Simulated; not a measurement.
`FC(F)F` → `F[C-](F)F` + H⁺  (deprotonation)

Calculated with an electronic-structure code (gas phase, PBE0-D4/def2-TZVP geometries, no zero-point term in ΔE). CCSD(T)/CBS adds triple-zeta CCSD(T) − MP2 to the extrapolated MP2 energy (def2 sets, frozen cores). This one scheme is used for every species, atoms too. Functionals use def2-TZVPP. Anions take the def2 sets with diffuse functions and neutrals don't, so finite-basis rows favour the anion.

| species | PBE0 energy (Eh) |
| --- | --- |
| `FC(F)F` | -338.06616 |
| `F[C-](F)F` | -337.44652 |
| H⁺ | 0.00000 |

Problem. Work out ΔE.

Solution. ΔE = (-337.44652) + (0.00000) − (-338.06616) = 0.61964 Eh = +1626.9 kJ/mol. CCSD(T)/CBS gives +1629.9 kJ/mol.

Largest T1 diagnostic among the species: 0.016.

From PBE to PBE0 (25 % exact exchange), in def2-TZVPP and without D4, ΔE moves by +30.9 kJ/mol. Leaving LDA and LC-ωPBE aside and taking each functional with its dispersion term where it has one, the values, not all of them listed here, spread over 54.4 kJ/mol, from BLYP-D4 to PBE-QIDH. LDA lies −12.2 kJ/mol from PBE without D4. At CCSD(T), def2-SVP lies −154.8 kJ/mol from the extrapolated value and def2-TZVPP −22.5 kJ/mol.

Wall times of runs on species here (5 atoms): CCSD(T)/def2-SVP single point, 0.5 s; PBE0-D4/def2-TZVPP single point, 0.65 s; PBE0-D4/def2-TZVP relaxation, 3.8 s; PBE0-D4/def2-TZVP vibrational analysis, 11 s. They ran on 4 threads of Arm Neoverse V2. The hosts were shared, so the times are rough. The program was a development build.
